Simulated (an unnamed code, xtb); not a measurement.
## Ranking isomers of C3H8S

3 gas-phase structures of C3H8S, from a drawn sample of its isomers (lower ones may exist). Each was relaxed with GFN2-xTB; where two conformers were screened, the lower at r2SCAN-D4/def2-SVP is listed:

A. `CCSC`, a singlet
B. `CC(C)S`, a singlet
C. `CCCS`, a singlet

Which do you expect lowest at r2SCAN-D4/def2-SVP, and how would the others follow?

Calculated order at r2SCAN-D4/def2-SVP: B (0.0), C (6.6), A (17.5) kJ/mol.

Energies above the lowest of each column, in kJ/mol; the last columns are at PBE0-D3(BJ)/def2-SVP geometries:

```csv
structure,GFN2-xTB,HF/STO-3G,r2SCAN-D4/def2-SVP,PBE0-D3(BJ)/def2-SVP,CCSD(T)/def2-SVP + ΔMP2/def2-TZVPP
B,0.0,15.3,0.0,0.0,0.0
C,3.4,13.0,6.6,3.7,7.8
A,19.0,0.0,17.5,15.9,14.6
```

CCSD(T)/def2-SVP + ΔMP2/def2-TZVPP puts B lowest; HF/STO-3G picks A. Flexible structures stand in one conformer each, not always the lowest. ΔMP2 is the change of the MP2 energy from the smaller to the larger basis.

Programs: unnamed code, xtb 6.7.1.

Wall time of the runs with 12 atoms in the input: unnamed code (18 runs), 0.22 s to 3.8 min each. They ran on 2 threads of Intel Xeon Platinum 8259CL (Skylake/Cascade Lake). The hosts were shared, so the times are rough. The unnamed code was a development build.
